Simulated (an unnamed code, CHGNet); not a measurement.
# Wurtzite BeO: volume per atom by level of theory

No measured value is used here.

| level (code) | value (Å³/atom) |
|---|---|
| CHGNet 0.3.0 | 7.00 |
| LDA (unnamed code) | 6.65 |
| BLYP (unnamed code) | 7.12 |
| PBE (unnamed code) | 7.01 |
| RPBE (unnamed code) | 7.18 |
| PBE-D3(BJ) (unnamed code) | 6.85 |
| PBE-D4 (unnamed code) | 6.88 |
| PBEsol-D3(BJ) (unnamed code) | 6.75 |
| rVV10 (unnamed code) | 7.04 |
| r²SCAN+rVV10 (unnamed code) | 6.82 |
| HSE06 (unnamed code) | 6.81 |

PBE-D4: a distance lies near a switch of the dispersion term, which can move the cell. Cutoffs and k meshes differ between the levels. The unnamed code's density-functional and Hartree–Fock values are scalar-relativistic unless marked +SOC, with PAW data made under PBE.

Machine-learned potentials (CHGNet 0.3.0) are trained on DFT data: a solid inside that data is no test of them.

The unnamed code is a quantum-chemistry and plane-wave program.
